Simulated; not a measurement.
Start from `C=CNCF` and change one atom or group to get `C=CNC`.

PBE0-D4/def2-TZVP geometries, multiplicity 1. Each molecule was computed in one conformer, which needn't be the lowest.

| property | `C=CNCF` |
| --- | --- |
| size of the dipole moment (ωB97M-V/def2-TZVPP) / D | 2.14 |
| LUMO energy (PBE/def2-TZVPP) / eV | -0.39 |
| LUMO energy (B3LYP/def2-TZVPP) / eV | 0.37 |
| HOMO energy (B3LYP/def2-TZVPP) / eV | -6.19 |
| HOMO–LUMO gap (PBE/def2-TZVPP) / eV | 4.87 |
| HOMO energy (ωB97M-V/def2-TZVPP) / eV | -8.61 |

Task: Give the same properties after the change, and the shifts. (Estimate.)

Result: the program gave:
```json
{"property": "size of the dipole moment (ωB97M-V/def2-TZVPP) / D", "`C=CNC`": "1.55", "shift": "-0.59"}
{"property": "LUMO energy (PBE/def2-TZVPP) / eV", "`C=CNC`": "-0.02", "shift": "0.37"}
{"property": "LUMO energy (B3LYP/def2-TZVPP) / eV", "`C=CNC`": "0.69", "shift": "0.32"}
{"property": "HOMO energy (B3LYP/def2-TZVPP) / eV", "`C=CNC`": "-5.56", "shift": "0.63"}
{"property": "HOMO–LUMO gap (PBE/def2-TZVPP) / eV", "`C=CNC`": "4.60", "shift": "-0.27"}
{"property": "HOMO energy (ωB97M-V/def2-TZVPP) / eV", "`C=CNC`": "-7.96", "shift": "0.65"}
```

With PBE0 the HOMO rises by 0.63 eV and the LUMO rises by 0.32 eV, so the gap narrows by about 0.31 eV. PBE moves the HOMO by 0.64 eV and ωB97M-V by 0.65 eV. Dipoles are sizes alone; their direction can turn.

B3LYP here is the variant with VWN-RPA as its local correlation; programs differ in this.

Positive LUMOs are unbound, so they and the gaps depend on the basis.

Wall-clock times of runs on species here (11 atoms): PBE0-D4/def2-TZVPP single point (2 runs), 1.9 to 2.8 s each on 2 to 4 threads; wB97M-V/def2-TZVPP single point (2 runs), 7.5 to 12 s each on 2 to 4 threads; PBE0-D4/def2-TZVP relaxation (2 runs), 19 to 26 s each on 2 to 4 threads; PBE0-D4/def2-TZVP vibrational analysis, 2.2 min on 2 threads. The processor was Arm Neoverse V2 (where recorded). Some hosts were shared, so the times are rough. The program was a development build.
